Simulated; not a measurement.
Input for the program: R-SVWN5/def2-TZVPPD on NH3 (SMILES N) with ghost functions. Files ending in .json are basis or fitting sets from the Basis Set Exchange.

Input:
```yaml
crystal:
  periodic: [false, false, false]
  atoms:
    - {symbol: N, position_ang: [-0.16115346, 0.09474955, 2.75414141]}
    - {symbol: H, position_ang: [-1.04641004, 0.39841009, 3.14328773]}
    - {symbol: H, position_ang: [0.05519379, -0.81253953, 3.15138613]}
    - {symbol: H, position_ang: [0.55119255, 0.74439906, 3.06813275]}
basis:
  gaussian:
    orbitals: def2-TZVPPD.json
    ghost_atoms:
      - {symbol: O, position_ang: [0.27258377, -0.06742873, -0.14027759]}
      - {symbol: H, position_ang: [0.04932037, -0.00882838, 0.80924720]}
      - {symbol: H, position_ang: [-0.56640305, -0.01017166, -0.60626815]}
hamiltonian:
  xc: {name: SVWN5}
scf: {lower_state_search: off}
```

Output:

```
WARN dft: RAYON_NUM_THREADS=2 ignored (pool sized by the plan → 2); use --threads N
Functional definition: SVWN5
these checks for a lower state are left out or cut short: stability, starts, cluster_reference, orbital_swaps, neighbouring_geometries, increment
integrals: 0.04 GiB planned
642 factors; their error is unknown
mean field: 0.43 GiB planned
mean field evaluation 1: about -1518.0387 eV, gradient 6.9e1 eV
mean field evaluation 2: about -1488.6798 eV, gradient 1.2e2 eV
mean field evaluation 4: about -1526.7121 eV, gradient 1.9e0 eV
mean field evaluation 8: about -1526.7143 eV, gradient 2.7e-2 eV
mean field -1526.71428658 eV, -56.1057151877 hartree, gradient 7.7e-6 eV, S^2 0.000000; 0 other end points of the search recorded, 0 dependent functions left out
reference -1526.71432373 eV, -56.1057165529 hartree; 5, 5 occupied and 157, 157 virtual orbitals, 642 factors
Total energy: -1526.71432373 eV, -56.1057165529 hartree
Checks for a lower state left out: stability, starts, cluster_reference, orbital_swaps, neighbouring_geometries, increment
```

The calculation finished and met its thresholds.

Cost: roughly 0.9 core-seconds.
